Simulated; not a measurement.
Co (Fd-3m, No. 227; start mp-1072089; another form than the element's usual one) was calculated with PBEsol (PAW).

Run with plane-wave cutoff 500 eV, 20×20×20 k mesh, Fermi–Dirac smearing 0.1 eV, spin-polarised start, scalar-relativistic PAW data made under PBE.

Cell (relaxed at this level):

```
Co
1.0
    0.00000     3.20523     3.20523
    3.20523     0.00000     3.20523
    3.20523     3.20523     0.00000
Co
6
Direct
  0.25000   0.25000   0.25000
  0.00000   0.00000   0.00000
  0.62500   0.62500   0.12500
  0.62500   0.12500   0.62500
  0.62500   0.62500   0.62500
  0.12500   0.62500   0.62500
```

Q: Give the computed magnetic moment per atom (the cell's total over its atoms).

A: 
magnetic moment per atom (the cell's total over its atoms): 1.68 μB

The run finds no gap.

Note: the magnetic order was assumed, not searched for or taken from measurement; the relaxation could not lower the start's symmetry, so the cell can be a saddle point above a distorted one.

Moments are spin moments.

Static lattice: no zero-point or thermal effects.

It cost around 19 core-minutes (rough) of CPU time.

A start named mp-… is a Materials Project structure, which can be a computed phase never made.

The program is a quantum-chemistry and plane-wave code.
